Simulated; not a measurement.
# What a trial cell of NiSb3 relaxes into

Theory: DFT PBE, scalar-relativistic, plane waves, PAW. Cutoff 420 eV, Γ-centred k mesh, Gaussian smearing, no spin polarisation in the final step.

A relaxed cell is given with its space group left out.

```yaml
crystal:
  lattice:
    - [4.28675, 2.47495, 3.11969]
    - [-4.28675, 2.47495, 3.11969]
    - [0.00000, -4.94991, 3.11969]
  atoms:
    - { symbol: Ni, position: [0.13555, 0.13555, 0.13555] }
    - { symbol: Ni, position: [0.86445, 0.86445, 0.86445] }
    - { symbol: Sb, position: [0.81812, 0.41355, 0.81812] }
    - { symbol: Sb, position: [0.81812, 0.81812, 0.41355] }
    - { symbol: Sb, position: [0.41355, 0.81812, 0.81812] }
    - { symbol: Sb, position: [0.18188, 0.58645, 0.18188] }
    - { symbol: Sb, position: [0.58645, 0.18188, 0.18188] }
    - { symbol: Sb, position: [0.18188, 0.18188, 0.58645] }
```

The zero of energy is the elements' standard structures at the same level; no fitted shifts are applied.

Task: What space group does it have?

Result: R-3m (No. 166). Conventional cell: a = 8.573 Å, c = 9.359 Å. Ni is coordinated by 1 Ni at 2.54 Å, 3 Sb at 2.62 Å and 6 Sb at 3.15–3.27 Å; Sb has 1 Ni at 2.62 Å and 3 Sb at 2.96 Å (next Ni at 3.15 Å).

Task: How far does it lie from the elements in energy?

Result: 0.13 eV/atom.

Task: Is it a metal?

Result: Yes, bands cross the Fermi level on the 6×6×6 mesh.

The final run used a 6×6×6 mesh on its 8-atom cell and 0.10 eV smearing. The k mesh leaves about 4 meV/atom of noise in metals. Spin–orbit coupling is left out. The cell came from a trial start, so NiSb3 may not exist in this structure.

Cost: 3 runs of about 24 core-minutes in all, on Intel Xeon Processor @ 2.50GHz (Skylake/Cascade Lake) (shared hosts).